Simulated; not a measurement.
in.yaml

```yaml
crystal:
  periodic: [false, false, false]
  atoms:
    - {symbol: Ge, position_ang: [0.000000, 0.000000, -2.164540]}
    - {symbol: B, position_ang: [0.000000, 0.000000, -0.201730]}
    - {symbol: H, position_ang: [0.000000, 0.000000, 2.366270]}
basis:
  gaussian: {orbitals: cc-pVDZ}
magnetization: {spin_polarized: true, initial_magnetization: 0}
hamiltonian: {xc: {name: B3LYP}}
```

```sh
$ dft run in.yaml --threads 1 --pin off --events-out ev --progress --plain --max-ram 2393MiB
```

Output:

```
504 factors; integrals over basis functions are off by at most 1.0e-3 eV
mean field evaluation 1: about -57202.3612 eV, gradient 8.9e0 eV
mean field evaluation 2: about -57180.0495 eV, gradient 3.7e1 eV
mean field evaluation 4: about -57203.2017 eV, gradient 2.2e0 eV
mean field evaluation 8: about -57203.2794 eV, gradient 1.7e-1 eV
mean field evaluation 16: about -57203.2798 eV, gradient 4.3e-5 eV
mean field evaluation 32: about -57204.1586 eV, gradient 1.9e-1 eV
mean field evaluation 64: about -57203.9135 eV, gradient 2.7e0 eV
mean field evaluation 96: about -57203.9171 eV, gradient 6.4e-2 eV
mean field evaluation 128: about -57204.1572 eV, gradient 2.1e-1 eV
mean field evaluation 160: about -57204.1228 eV, gradient 4.3e-1 eV
mean field evaluation 192: about -57203.2387 eV, gradient 4.7e0 eV
mean field -57204.15906653 eV, -2102.2140713235 hartree, gradient 7.2e-6 eV, S^2 1.590071; 16 other end points of the search recorded, 0 dependent functions left out
reference -57204.15926964 eV, -2102.2140787875 hartree; 19, 19 occupied and 27, 27 virtual orbitals, 504 factors
Total energy: -57204.15926964 eV, -2102.2140787875 hartree
```

Ran on 1 thread of Intel Xeon 6975P-C, shared host: 8.5 s wall, 0.17 GiB peak host memory.
